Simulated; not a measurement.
The input, for the program:

```yaml
crystal:
  periodic: [false, false, false]
  atoms:
    - {symbol: Ge, position_ang: [0.003418, -0.020575, -0.000203]}
    - {symbol: H, position_ang: [-0.161457, 0.757618, -1.323010]}
    - {symbol: H, position_ang: [-0.084836, 0.725194, 1.337612]}
basis:
  gaussian: {orbitals: cc-pVDZ}
magnetization: {spin_polarized: false, initial_magnetization: 2}
correlation: {method: mp2, electrons: outside_noble_gas}
accuracy: high
scf: {lower_state_search: full}
```

```sh
$ dft run in.yaml --threads 1 --pin off --events-out ev --progress --plain --max-ram 2393MiB
```

Output:

```
722 factors; integrals over basis functions are off by at most 4.4e-9 eV
mean field evaluation 1: about -56501.8718 eV, gradient 7.2e0 eV
mean field evaluation 2: about -56501.8766 eV, gradient 7.2e0 eV
mean field evaluation 4: about -56502.4477 eV, gradient 7.2e-1 eV
mean field evaluation 8: about -56502.4539 eV, gradient 7.5e-4 eV
mean field evaluation 16: about -56488.8355 eV, gradient 2.9e1 eV
mean field evaluation 32: about -56502.4443 eV, gradient 1.6e-1 eV
mean field evaluation 64: about -56502.4539 eV, gradient 2.3e-8 eV
mean field -56502.45391514 eV, -2076.4268826425 hartree, gradient 2.3e-8 eV, S^2 2.000000; 4 other end points of the search recorded, 0 dependent functions left out
14 core orbitals not correlated: weight in the atoms' cores, before any rotation towards them, 0.999 or more for the frozen orbitals, at most 0.000 for the correlated occupied ones
reference -56502.45391514 eV, -2076.4268826425 hartree; 4, 2 occupied and 19, 21 virtual orbitals, 722 factors
second order -1.90228761 eV of doubles, -0.03041750 eV of singles
Total energy: -56504.38662025 eV, -2076.4979082455 hartree
```

Ran on 1 thread of Intel Xeon Platinum 8375C, shared host: 0.99 s wall, 0.21 GiB peak host memory.
